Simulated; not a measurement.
Relaxation of C4H3NO (9 atoms, charge 0, multiplicity 1), to a largest force component of 0.02 eV/Å in at most 50 steps.

All numbers below come from RKS PBE0-D4/STO-3G.

```xyz
9
Properties=species:S:1:pos:R:3
N 1.385 -2.698 0.074
C 0.670 -1.350 0.026
C 0.099 -0.275 -0.015
C -0.491 1.107 -0.041
C -1.106 2.159 -0.082
O -1.710 3.366 -0.095
H 2.363 -2.608 -0.122
H 0.966 -3.320 -0.580
H -2.186 2.069 -0.196
```

Where does it end, and by what steps?

The run converged. Limits of this set-up: minimal basis. After 16 steps the energy has fallen by 4.502 eV; H9 moved furthest, 1.20 Å. Parted: C5–H9. Joined: O6–H9.

```csv
step,energy less start (eV),largest force component (eV/Å),accepted
0,0.0000,7.109,yes
1,-1.2102,2.350,yes
2,-1.6010,2.963,yes
3,-2.7082,5.400,yes
4,-3.3175,6.175,yes
5,-3.9713,4.949,yes
6,-2.8799,9.387,no
7,-4.2792,3.531,yes
8,-4.3803,0.815,yes
9,-4.4271,0.948,yes
10,-4.4844,0.287,yes
11,-4.4701,1.908,no
12,-4.4959,0.125,yes
13,-4.5014,0.055,yes
14,-4.5017,0.052,yes
15,-4.5017,0.026,yes
16,-4.5018,0.008,yes
```

```xyz
9
Properties=species:S:1:pos:R:3
N 1.351 -2.688 0.055
C 0.737 -1.450 -0.075
C 0.134 -0.397 -0.111
C -0.534 0.806 -0.171
C -1.151 1.852 -0.193
O -1.722 3.072 -0.356
H 2.365 -2.595 0.304
H 1.279 -3.252 -0.826
H -2.468 3.100 0.342
```

Whether the end is a true minimum wasn't checked by a vibrational analysis.

Run time: 32 s on 1 thread of Arm Neoverse V1 (shared host), peak memory 0.12 GiB.
